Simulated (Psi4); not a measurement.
**USCAN/def2-SV(P) (sweep point 1) run of SiNH4O (SMILES [NH][SiH2]O)**

What is the vertical ionisation energy of SiNH4O at USCAN/def2-SV(P) (sweep point 1)? 

The calculation is run with Psi4 1.11.

**1. Starting point**

SiNH4O: 7 atoms, total charge 0, spin state doublet. As SMILES, `[NH][SiH2]O`. The shape is that of a PBE0-D4/def2-TZVP optimisation. This is one conformer, not always the lowest.

Bond lengths: N1–Si2 1.741 Å, Si2–O3 1.637 Å, N1–H4 1.022 Å, Si2–H5 1.484 Å, Si2–H6 1.493 Å, O3–H7 0.959 Å. Angles: N1–Si2–O3 110.5°, N1–Si2–H5 113.2°, N1–Si2–H6 105.1°, O3–Si2–H5 105.4°, O3–Si2–H6 112.1°, Si2–N1–H4 114.4°, Si2–O3–H7 117.6°, H5–Si2–H6 110.7°.

**2. The energy at USCAN/def2-SV(P) (sweep point 1)**

Input file calc.dat:

```
memory 1600 MB

molecule {
  0 2
  N     -1.219700    -0.362600     0.666700
  Si     0.116600     0.212100    -0.290000
  O      1.398500    -0.795100    -0.146900
  H     -2.101000     0.125500     0.496300
  H     -0.184300     0.263000    -1.742100
  H      0.414600     1.577200     0.236200
  H      1.636600    -1.088000     0.734200
  symmetry c1
}

set {
  basis                def2-SV(P)
  reference            uks
  puream               true
  scf_type             pk
  dft_radial_points    99
  dft_spherical_points 590
  maxiter              150
}

energy_value, wavefunction = energy('scan', return_wfn=True)
print_variables()
```

Command:

```bash
$ psi4 -n 1 calc.dat calc.out
```

calc.out:

```text
[...]
  Running in c1 symmetry.
[...]
  Nuclear repulsion =  110.722823444241286
[...]
  Multiplicity = 2
[...]
  Nalpha       = 17
  Nbeta        = 16
[...]
    Number of basis functions: 54
[...]
   @UKS iter   1:  -421.26768261416407   -1.78355e-01   1.61791e-02 DIIS/ADIIS
[...]
   @UKS iter  11:  -421.60658415374058   -2.29030e-08   6.71858e-07 DIIS
[...]
   @S^2 Observed:                7.549921863E-01
[...]
    Orbital Energies [Eh]
    ---------------------
    Alpha Occupied:
       1A    -65.867015     2A    -18.951617     3A    -14.183255
       4A     -5.234255     5A     -3.579990     6A     -3.579213
       7A     -3.578303     8A     -0.961677     9A     -0.801945
      10A     -0.533065    11A     -0.450823    12A     -0.399076
      13A     -0.363178    14A     -0.322750    15A     -0.293550
      16A     -0.270624    17A     -0.264061
    Alpha Virtual:
      18A      0.031313    19A      0.046204    20A      0.078721
      21A      0.110466    22A      0.125796    23A      0.135892
      24A      0.243101    25A      0.323003    26A      0.390750
[...]
  @UKS Final Energy:  -421.60658415374058
   => Energetics <=
    Nuclear Repulsion Energy =            110.7228234442412855
    One-Electron Energy =                -801.4918161481371044
    Two-Electron Energy =                 307.0720972479192028
    DFT Exchange-Correlation Energy =     -37.9096886977639542
    Empirical Dispersion Energy =           0.0000000000000000
    VV10 Nonlocal Energy =                  0.0000000000000000
    Total Energy =                       -421.6065841537405845
[...]
 Multipole Moments:
 ------------------------------------------------------------------------------------
     Multipole            Electronic (a.u.)      Nuclear  (a.u.)        Total (a.u.)
 ------------------------------------------------------------------------------------
 L = 1.  Multiply by 2.5417464519 to convert [e a0] to [Debye]
 Dipole X            :          0.4675762           -0.7127236           -0.2451474
 Dipole Y            :         -1.1477707            1.4926884            0.3449178
 Dipole Z            :          0.4121736           -0.1816584            0.2305152
 Magnitude           :                                                    0.4818742
[...]
```

Wall time 25 s (1 thread of Intel Xeon Platinum 8488C (Sapphire Rapids), shared host); peak memory 0.91 GiB.

**3. The singlet cation, same level**

Input file input.inp:

```
memory 1.6 GB

molecule molecule1 {
  1 1
  N     -1.219700    -0.362600     0.666700
  Si     0.116600     0.212100    -0.290000
  O      1.398500    -0.795100    -0.146900
  H     -2.101000     0.125500     0.496300
  H     -0.184300     0.263000    -1.742100
  H      0.414600     1.577200     0.236200
  H      1.636600    -1.088000     0.734200
  symmetry c1
}

set globals {
  basis def2-SV(P)
  puream true
  scf_type pk
  dft_radial_points 99
  dft_spherical_points 590
}

e = energy('scan')
print_variables()
```

Command:

```bash
$ psi4 input.inp input.out -n 1
```

input.out:

```text
[...]
  Running in c1 symmetry.
[...]
  Nuclear repulsion =  110.722823444241286
[...]
  Multiplicity = 1
[...]
  Nalpha       = 16
  Nbeta        = 16
[...]
    Number of basis functions: 54
[...]
   @RKS iter   1:  -421.00701239903111    8.23156e-02   1.29183e-02 ADIIS/DIIS
[...]
   @RKS iter  21:  -421.20314337575314   -2.03426e-08   3.11119e-07 DIIS
[...]
    Orbital Energies [Eh]
    ---------------------
    Doubly Occupied:
       1A    -66.133747     2A    -19.194313     3A    -14.502982
       4A     -5.504143     5A     -3.849605     6A     -3.849001
       7A     -3.848240     8A     -1.198314     9A     -1.070765
      10A     -0.783988    11A     -0.712498    12A     -0.666105
      13A     -0.615593    14A     -0.558295    15A     -0.542363
      16A     -0.526082
[...]
  @RKS Final Energy:  -421.20314337575314
   => Energetics <=
    Nuclear Repulsion Energy =            110.7228234442412855
    One-Electron Energy =                -792.6830331453777490
    Two-Electron Energy =                 298.2598045050056044
    DFT Exchange-Correlation Energy =     -37.5027381796222841
    Empirical Dispersion Energy =           0.0000000000000000
    VV10 Nonlocal Energy =                  0.0000000000000000
    Total Energy =                       -421.2031433757531431
[...]
 Multipole Moments:
 ------------------------------------------------------------------------------------
     Multipole            Electronic (a.u.)      Nuclear  (a.u.)        Total (a.u.)
 ------------------------------------------------------------------------------------
 L = 1.  Multiply by 2.5417464519 to convert [e a0] to [Debye]
 Dipole X            :         -0.2171660           -0.7127236           -0.9298896
 Dipole Y            :         -0.4764876            1.4926884            1.0162008
 Dipole Z            :          0.3716276           -0.1816584            0.1899692
 Magnitude           :                                                    1.3904844
[...]
```

Run time: 32 s. Hardware: 1 thread of Intel Xeon Platinum 8488C (Sapphire Rapids), shared host; peak memory 0.92 GiB.

**4. Summary of results**

Level: USCAN/def2-SV(P) (sweep point 1).

```
                                          quantity          value
                      doublet SiNH4O: total energy  -421.60658 Eh
                     doublet SiNH4O: dipole moment         1.22 D
doublet SiNH4O: HOMO energy (highest over α and β)       -6.64 eV
 doublet SiNH4O: LUMO energy (lowest over α and β)       -3.97 eV
                              doublet SiNH4O: ⟨S²⟩          0.755
                      singlet cation: total energy  -421.20314 Eh
                       singlet cation: HOMO energy      -14.32 eV
                       singlet cation: LUMO energy      -13.89 eV
                     singlet cation: HOMO–LUMO gap        0.42 eV
vertical ionisation energy (to the singlet cation)      10.978 eV
```

What this shows: Removing an electron at fixed nuclei costs 10.98 eV (1059 kJ/mol). Only the singlet of the ionised species was computed; a triplet could lie lower.
